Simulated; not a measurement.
Input file for the program: R-RI-MP2/aug-cc-pV(Q+d)Z on Cl2H2 (a complex), monomers drawn apart or pushed together. Files ending in .json are basis or fitting sets from the Basis Set Exchange.

Input:
```yaml
crystal:
  periodic: [false, false, false]
  atoms:
    - {symbol: Cl, position_ang: [-0.16304302, 0.37938654, -0.10163354]}
    - {symbol: H, position_ang: [0.96354067, -0.22873307, -0.19614664]}
    - {symbol: Cl, position_ang: [0.51282024, 0.07795179, 4.58464058]}
    - {symbol: H, position_ang: [0.13977044, 0.26328451, 3.36578098]}
basis:
  gaussian:
    orbitals: aug-cc-pV_Q+d_Z.json
    fitting: {mean_field: def2-universal-JKFIT, correlation: aug-cc-pVQZ-RIFIT.json}
magnetization: {spin_polarized: false}
correlation: {method: mp2, electrons: outside_noble_gas}
scf: {lower_state_search: off}
```

Output:

```
WARN dft: RAYON_NUM_THREADS=1 ignored (pool sized by the plan → 1); use --threads N
Functional definition: HF
these checks for a lower state are left out or cut short: stability, starts, cluster_reference, orbital_swaps, neighbouring_geometries, increment
integrals: 0.22 GiB planned
292 factors; integrals over basis functions are off by at most 5.5e0 eV
mean field: 0.39 GiB planned
mean field evaluation 1: about -25039.7958 eV, gradient 1.4e1 eV
mean field evaluation 2: about -25040.4835 eV, gradient 6.0e0 eV
mean field evaluation 4: about -25040.5820 eV, gradient 5.1e-1 eV
mean field -25040.58430153 eV, -920.2244999636 hartree, gradient 1.7e-6 eV, S^2 0.000000; 0 other end points of the search recorded, 0 dependent functions left out
10 core orbitals not correlated
548 factors; their error is unknown
reference -25040.58430153 eV, -920.2244999636 hartree; 8, 8 occupied and 252, 252 virtual orbitals, 548 factors
second order -12.27892484 eV of doubles, -0.00000000 eV of singles
Total energy: -25052.86322637 eV, -920.6757421284 hartree
Checks for a lower state left out: stability, starts, cluster_reference, orbital_swaps, neighbouring_geometries, increment
```

The run converged.

Cost: around 1.5 core-seconds (rough).
